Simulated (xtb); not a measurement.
xtb input (GFN-FF):

```bash
xtb mol.xyz --gfnff --opt tight --chrg 0 --uhf 0
```
mol.xyz:
```
5

C      0.00439699     0.00529408     0.50425813
F     -0.01696785     1.10243765    -0.30214647
F      0.01189880    -1.10854091    -0.27918568
H     -0.90251824    -0.00024261     1.11129806
H      0.92175780     0.02340746     1.09514257
```

End of the output:

```
         :::::::::::::::::::::::::::::::::::::::::::::::::::::
         ::                     SUMMARY                     ::
         :::::::::::::::::::::::::::::::::::::::::::::::::::::
         :: total energy              -0.584799502126 Eh    ::
         :: gradient norm              0.000055697425 Eh/a0 ::
         ::.................................................::
         :: bond energy               -0.576346753337 Eh    ::
         :: angle energy               0.000472360622 Eh    ::
         :: torsion energy             0.000000000000 Eh    ::
         :: repulsion energy           0.026377125871 Eh    ::
         :: electrostat energy        -0.034564140124 Eh    ::
         :: dispersion energy         -0.000738095158 Eh    ::
         :: HB energy                  0.000000000000 Eh    ::
         :: XB energy                  0.000000000000 Eh    ::
         :: bonded atm energy          0.000000000000 Eh    ::
         :: external energy            0.000000000000 Eh    ::
         :: add. restraining           0.000000000000 Eh    ::
         :: total charge               0.000000000000 e     ::
         :::::::::::::::::::::::::::::::::::::::::::::::::::::

           -------------------------------------------------
          |                Property Printout                |
           -------------------------------------------------

molecular dipole:
                 x           y           z       tot (Debye)
 q only:        0.008       0.010       0.908       2.307
           -------------------------------------------------
          |                Geometry Summary                 |
           -------------------------------------------------

      molecular mass/u    :       52.0234237
   center of mass at/Å    :       -0.0003973      -0.0004784      -0.0455648
  moments of inertia/u·Å² :        0.9223099E+01   0.4834426E+02   0.5435078E+02
rotational constants/cm⁻¹ :        0.1827762E+01   0.3486997E+00   0.3101636E+00

 * 4 selected distances

     #   Z          #   Z                                           value/Å
     1   6 C        2   9 F                                       1.3276265
     1   6 C        3   9 F                                       1.3276265 (max)
     1   6 C        4   1 H                                       1.0974921 (min)
     1   6 C        5   1 H                                       1.0974921

 * 2 distinct bonds (by element types)

   Z      Z             #   av. dist./Å        max./Å        min./Å
   1 H    6 C           2     1.0974921     1.0974921     1.0974921
   6 C    9 F           2     1.3276265     1.3276265     1.3276265

optimized geometry written to: xtbopt.xyz

           -------------------------------------------------
          | TOTAL ENERGY               -0.584799502126 Eh   |
          | GRADIENT NORM               0.000055697425 Eh/α |
           -------------------------------------------------
########################################################################
[WARNING] Runtime exception occurred
-1- gfnff_setup: Could not read topology file.
########################################################################

------------------------------------------------------------------------
Note: The following floating-point exceptions are signalling: IEEE_UNDERFLOW_FLAG IEEE_DENORMAL
normal termination of xtb
------------------------------------------------------------------------
 total:
 SCF:
 ANC optimizer:
```
